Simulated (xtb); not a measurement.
CHF₃, triplet, at the geometry of the source list (a higher spin typed on purpose: for a closed-shell molecule this is an excited state). Base run: xtb 6.7.1 with GFN2-xTB.

Input for xtb:
```
$ xtb mol.xyz --gfn 2 --uhf 2 --json

# file mol.xyz
5

F      1.09170000    -0.61180000    -0.38280000
C      0.00120000     0.00460000     0.05840000
F     -1.06050000    -0.69170000    -0.33100000
F     -0.05690000     1.20690000    -0.50290000
H      0.02450000     0.09200000     1.15840000
```

Variants of this job, named by their change:

```csv
change,ΔE vs base (mEh),dipole (D),G_solv (kcal/mol),SCF cycles
base,0.000,1.62,-,16
alpb = ether,-0.101,2.01,-0.50,15
gbsa = water,2.269,2.15,0.55,16
alpb = chcl3,0.641,1.96,0.02,15
alpb = acetone,-0.655,1.93,-0.70,15
alpb = hexane,0.694,1.83,0.29,15
acc = 1000,0.471,1.70,-,6
etemp = 5000,-42.160,1.34,-,9
```

ALPB and GBSA are two models with their own fitted parameters for each solvent, which aren't always the measured dielectric constant.
